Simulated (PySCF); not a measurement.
NO, charge +1, multiplicity 1. Atoms are numbered in the order given.

```xyz
2

N      0.0000     0.0000    -0.5620
O      0.0000     0.0000     0.4918
```
Charge +1, spin multiplicity 1.

Geometry: PBE0-D3(BJ)/def2-TZVPD.

Method: M06-2X/def2-TZVPD run with PySCF.

Mulliken values depend strongly on the basis, most of all with diffuse functions as here. Atomic charges (e):

```tsv
atom	meta-Löwdin	Mulliken	IAO
N1	0.63	0.73	0.66
O2	0.37	0.27	0.34
```
